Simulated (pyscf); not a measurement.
HF + H₂C=CH₂ + I⁻ → F⁻ + H₃C–CH₂–I, a syn addition across the double bond, the reverse of a syn E2 elimination (singlet surface; F–H broken, C–H, C–I formed). Single points on ωB97X-D3(BJ)/def2-SVPD structures (PySCF, gas phase). Energies in kcal/mol from the separated reactants.

Small-basis levels: PySCF, no dispersion term, spherical d functions. 

**Question.** Quick HF/6-31G*+LANL2DZ single points give ΔE‡ = 55.3 kcal/mol and ΔE = +71.8 kcal/mol. What does ωB97M-D3(BJ)/def2-TZVPD give, and how far is the quick result from it?

**Answer.** ωB97M-D3(BJ)/def2-TZVPD gives ΔE‡ = 27.3 kcal/mol and ΔE = +32.2 kcal/mol. HF/6-31G*+LANL2DZ lies 28.0 kcal/mol over it in the barrier and 39.6 kcal/mol over it in the reaction energy, so on this step it does not hold to within 3.0 kcal/mol. ωB97M-D3(BJ)/def2-TZVPD has limits of its own. On the reactant side the descent ends in a bound adduct (not fully relaxed), 19.6 kcal/mol under the separated species and 43.0 kcal/mol under the saddle at ωB97X-D3(BJ)/def2-TZVPD. On the product side the descent ends in a bound adduct (not fully relaxed), 17.9 kcal/mol under the separated species and 15.3 kcal/mol under the saddle at ωB97X-D3(BJ)/def2-TZVPD. At ωB97M-D3(BJ) the saddle lies under the separated products, which points to a path from their complex (located at ωB97X-D3(BJ) alone), and parting the products costs more than the saddle. At ωB97X-D3(BJ)/def2-TZVPD the barrier from the zero used here is 23.4 kcal/mol. This saddle has H and I on the same face of the double bond (syn); the anti path, the usual one for E2 eliminations and their reverse, was not computed here and is likely to lie lower. In the def2 sets elements past Kr carry core potentials, without spin-orbit coupling.
